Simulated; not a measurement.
NaF, closed-shell singlet (the spin of the measured ground state), most abundant isotopes (18.9984 and 22.9898 u). Constants from fifth-degree fits in 1/R to seven points on the lowest solution found; no spin–orbit coupling, no relativity up to Kr; ω_e x_e and α_e move by some per cent with the fit.

Correlated levels freeze the inner cores; with def2 sets outer-core shells near the valence are correlated too.

The values were computed with an electronic-structure code (Gaussian basis) for Hartree–Fock, density functionals and correlated methods.

At CCSD(T)/def2-QZVPP: B₀ = 0.43301 cm⁻¹, fundamental 537 cm⁻¹.

Taking the state as ¹Σ, work out the ideal-gas entropy and heat capacity at 298.15 K and 1 bar (rigid rotor, harmonic oscillator at the fundamental, no nuclear spin).


Translation: S = R(1.5 ln M + 2.5 ln T − 1.1517) with M = 41.988 u gives 155.47 J/(mol K). Rotation: q = kT/(σhcB₀) = 478.6 with σ = 1 and hc/k = 1.43878 cm K, S = R(ln q + 1) = 59.62. Vibration: u = hcν/kT = 2.591, S = R(u/(eᵘ − 1) − ln(1 − e⁻ᵘ)) = 2.39. Sum S° = 217.5 J/(mol K). C_p = 7R/2 + R u² eᵘ/(eᵘ − 1)² = 33.99 J/(mol K).

The program is an electronic-structure code.
